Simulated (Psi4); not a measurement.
**CH5BN− (SMILES [BH3-]N=C) at QCISD/3-21G (sfX2C)**

Aim: the energy difference between two shapes of CH5BN− at QCISD/3-21G (sfX2C), from 2 runs. Input form: a QCSchema input.

Program for the calculation: Psi4 1.11.

4 further runs of the same task are left out: 1 that didn't finish, 3 set aside as unsound or not needed.

**1. The system as given**

CH5BN− has 8 atoms, charge -1, and is taken as a singlet. As SMILES, `[BH3-]N=C`. Geometry: relaxed at GFN2-xTB.

Bond lengths: B1–N2 1.547 Å, N2–C3 1.237 Å, B1–H4 1.227 Å, B1–H5 1.222 Å, B1–H6 1.227 Å, C3–H7 1.118 Å, C3–H8 1.106 Å. Angles: B1–N2–C3 122.9°, N2–B1–H4 109.8°, N2–B1–H5 108.3°, N2–B1–H6 109.4°, N2–C3–H7 126.8°, N2–C3–H8 120.8°, H4–B1–H5 110.1°, H4–B1–H6 109.4°, H5–B1–H6 109.9°, H7–C3–H8 112.4°.

**2. A single-point energy at QCISD/3-21G (sfX2C)**

input.json

```json
{
 "schema_name": "qcschema_input",
 "schema_version": 1,
 "molecule": {
  "schema_name": "qcschema_molecule",
  "schema_version": 2,
  "symbols": ["B", "N", "C", "H", "H", "H", "H", "H"],
  "geometry": [0.31293865, 1.95142568, 0.59904318, 1.27894774, -0.64883746, -0.32176367, -0.1476821, -2.44379382, -0.77592155, -1.17816865, 2.82676572, -0.94682838, 2.12989142, 3.35872362, 0.83200862, -0.75606053, 1.69661501, 2.6405899, -2.25323384, -2.46150056, -0.60110298, 0.61336731, -4.2793793, -1.42606292],
  "molecular_charge": -1,
  "molecular_multiplicity": 1,
  "fix_symmetry": "c1"
 },
 "driver": "energy",
 "model": {
  "method": "qcisd",
  "basis": "3-21G"
 },
 "keywords": {
  "scf_type": "pk",
  "freeze_core": true,
  "relativistic": "x2c"
 }
}
```

Command:

```bash
$ psi4 --qcschema input.json -n 1 --memory 1600MB
```

stdout:

```text
[...]
  Running in c1 symmetry.
[...]
  Nuclear repulsion =   63.941238482815528
[...]
  Multiplicity = 1
[...]
  Nalpha       = 12
  Nbeta        = 12
[...]
    Number of basis functions: 37
[...]
    WARNING: The X2C and Dirac Hamiltonians have substatially different eigenvalues!
             This is probably caused by the recontraction of the basis set.
[...]
   @RHF iter   1:  -119.13249459214396   -9.35268e-01   1.09067e-02 DIIS/ADIIS
[...]
   @RHF iter  11:  -119.23697440773689   -3.12639e-12   6.27875e-09 DIIS
[...]
    Orbital Energies [Eh]
    ---------------------
    Doubly Occupied:
       1A    -15.254390     2A    -11.003654     3A     -7.268191
       4A     -0.985373     5A     -0.609685     6A     -0.484804
       7A     -0.404953     8A     -0.321512     9A     -0.267491
      10A     -0.205988    11A     -0.163915    12A     -0.134603
[...]
  @RHF Final Energy:  -119.23697440773689
   => Energetics <=
    Nuclear Repulsion Energy =             63.9412384828155282
    One-Electron Energy =                -292.1473069955919186
    Two-Electron Energy =                 108.9690941050395026
    Total Energy =                       -119.2369744077368949
[...]
 Multipole Moments:
 ------------------------------------------------------------------------------------
     Multipole            Electronic (a.u.)      Nuclear  (a.u.)        Total (a.u.)
 ------------------------------------------------------------------------------------
 L = 1.  Multiply by 2.5417464519 to convert [e a0] to [Debye]
 Dipole X            :          1.4331021           -1.7273632           -0.2942610
 Dipole Y            :         -1.9691574            0.3230677           -1.6460897
 Dipole Z            :         -0.7638494            0.2609916           -0.5028579
 Magnitude           :                                                    1.7461577
[...]
      * MP2 total energy:                   -119.503147434239
[...]
      * MP3 total energy:                   -119.520884669150
[...]
      * QCISD total energy:                 -119.535381135028
[...]
```

The result, in JSON:

```text
{
 "driver": "energy",
 "model": {
  "method": "qcisd",
  "basis": "3-21G"
 },
 "success": true,
 "return_result": -119.53538113502846,
 "properties": {
  "calcinfo_nbasis": 37,
  "calcinfo_nmo": 37,
  "calcinfo_nalpha": 12,
  "calcinfo_nbeta": 12,
  "calcinfo_natom": 8,
  "nuclear_repulsion_energy": 63.94123848281553,
  "return_energy": -119.53538113502846,
  "scf_one_electron_energy": -292.1473069955919,
  "scf_two_electron_energy": 108.9690941050395,
  "scf_dipole_moment": [-0.29426103961405836, -1.6460896853410056, -0.5028578673060415],
  "scf_total_energy": -119.2369744077369,
  "scf_iterations": 11,
  "mp2_same_spin_correlation_energy": -0.05743593182418816,
  "mp2_opposite_spin_correlation_energy": -0.20873709467792945,
  "mp2_singles_energy": 0.0,
  "mp2_doubles_energy": -0.2661730265021176,
  "mp2_correlation_energy": -0.2661730265021176,
  "mp2_total_energy": -119.50314743423901
 }
}
```

It took 5.1 s on 1 thread of Intel Xeon Platinum 8259CL at 2.50GHz (Skylake/Cascade Lake), shared host; peak memory 0.2 GiB.

**3. The distorted shape, same level**

job.json

```json
{
 "schema_name": "qcschema_input",
 "schema_version": 1,
 "molecule": {
  "schema_name": "qcschema_molecule",
  "schema_version": 2,
  "symbols": ["B", "N", "C", "H", "H", "H", "H", "H"],
  "geometry": [0.41861969, 1.79190823, 0.44215434, 1.34854258, -0.33920962, -0.57850753, -0.15113463, -2.80708989, -0.71062206, -0.93239276, 2.88285468, -0.63167875, 2.21170711, 3.49158271, 0.82728997, -0.78771911, 1.74585372, 2.4737611, -2.20988919, -2.33448262, -0.58157077, 0.53531973, -4.35897645, -1.27356769],
  "molecular_charge": -1,
  "molecular_multiplicity": 1,
  "fix_symmetry": "c1"
 },
 "driver": "energy",
 "model": {
  "method": "qcisd",
  "basis": "3-21G"
 },
 "keywords": {
  "scf_type": "pk",
  "freeze_core": true,
  "relativistic": "x2c"
 }
}
```

Command:

```bash
$ psi4 --qcschema job.json -n 1 --memory 1600MB
```

stdout:

```text
[...]
  Running in c1 symmetry.
[...]
  Nuclear repulsion =   62.645169478914362
[...]
  Multiplicity = 1
[...]
  Nalpha       = 12
  Nbeta        = 12
[...]
    Number of basis functions: 37
[...]
    WARNING: The X2C and Dirac Hamiltonians have substatially different eigenvalues!
             This is probably caused by the recontraction of the basis set.
[...]
   @RHF iter   1:  -118.93945568182016   -9.48234e-01   1.30953e-02 ADIIS/DIIS
[...]
   @RHF iter  15:  -119.10040578327269   -2.95586e-12   6.83420e-09 DIIS
[...]
    Orbital Energies [Eh]
    ---------------------
    Doubly Occupied:
       1A    -15.297083     2A    -11.008042     3A     -7.248498
       4A     -0.908516     5A     -0.683098     6A     -0.452052
       7A     -0.433631     8A     -0.332887     9A     -0.249619
      10A     -0.236915    11A     -0.119942    12A     -0.103226
[...]
  @RHF Final Energy:  -119.10040578327269
   => Energetics <=
    Nuclear Repulsion Energy =             62.6451694789143616
    One-Electron Energy =                -289.3441324104121577
    Two-Electron Energy =                 107.5985571482250975
    Total Energy =                       -119.1004057832726915
[...]
 Multipole Moments:
 ------------------------------------------------------------------------------------
     Multipole            Electronic (a.u.)      Nuclear  (a.u.)        Total (a.u.)
 ------------------------------------------------------------------------------------
 L = 1.  Multiply by 2.5417464519 to convert [e a0] to [Debye]
 Dipole X            :          1.2922335           -1.7620009           -0.4697673
 Dipole Y            :         -2.4520091            0.6148327           -1.8371763
 Dipole Z            :         -1.4443307            0.6952975           -0.7490332
 Magnitude           :                                                    2.0388597
[...]
      * MP2 total energy:                   -119.387870218278
[...]
      * MP3 total energy:                   -119.399586121407
[...]
      * QCISD total energy:                 -119.419437436862
[...]
```

The result, in JSON:

```text
{
 "driver": "energy",
 "model": {
  "method": "qcisd",
  "basis": "3-21G"
 },
 "success": true,
 "return_result": -119.41943743686164,
 "properties": {
  "calcinfo_nbasis": 37,
  "calcinfo_nmo": 37,
  "calcinfo_nalpha": 12,
  "calcinfo_nbeta": 12,
  "calcinfo_natom": 8,
  "nuclear_repulsion_energy": 62.64516947891436,
  "return_energy": -119.41943743686164,
  "scf_one_electron_energy": -289.34413241041216,
  "scf_two_electron_energy": 107.5985571482251,
  "scf_dipole_moment": [-0.4697673247833376, -1.83717633559089, -0.7490332220342872],
  "scf_total_energy": -119.10040578327269,
  "scf_iterations": 15,
  "mp2_same_spin_correlation_energy": -0.0638036452033286,
  "mp2_opposite_spin_correlation_energy": -0.22366078980159454,
  "mp2_singles_energy": 0.0,
  "mp2_doubles_energy": -0.28746443500492314,
  "mp2_correlation_energy": -0.28746443500492314,
  "mp2_total_energy": -119.38787021827761
 }
}
```

It took 5.4 s on 1 thread of Intel Xeon Platinum 8259CL at 2.50GHz (Skylake/Cascade Lake), shared host; peak memory 0.2 GiB.

**4. What came out**

At QCISD/3-21G (sfX2C), 3 core orbitals frozen:

| quantity | value |
| --- | --- |
| first shape: total energy | -119.53538 Eh |
| first shape: HOMO energy (Hartree–Fock orbitals) | -3.66 eV |
| first shape: LUMO energy (Hartree–Fock orbitals) | 10.55 eV |
| first shape: HOMO–LUMO gap (to an unbound level, set by the basis) | 14.22 eV |
| first shape: correlation energy (3 core orbitals frozen) | -298.4 mEh |
| first shape: T1 diagnostic | 0.013 |
| distorted shape: total energy | -119.41944 Eh |
| distorted shape: HOMO energy (Hartree–Fock orbitals) | -2.81 eV |
| distorted shape: LUMO energy (Hartree–Fock orbitals) | 8.32 eV |
| distorted shape: HOMO–LUMO gap (to an unbound level, set by the basis) | 11.13 eV |
| distorted shape: correlation energy (3 core orbitals frozen) | -319.0 mEh |
| distorted shape: T1 diagnostic | 0.022 |
| energy change with the atoms displaced | 3.155 eV |

What this shows: With the atoms displaced the energy rises by 3.15 eV (73 kcal/mol). The first shape isn't relaxed at this level, so the change isn't measured from a minimum. The T1 diagnostic (distorted shape) of 0.022 is above the customary mark for such species, so a single reference may not serve.
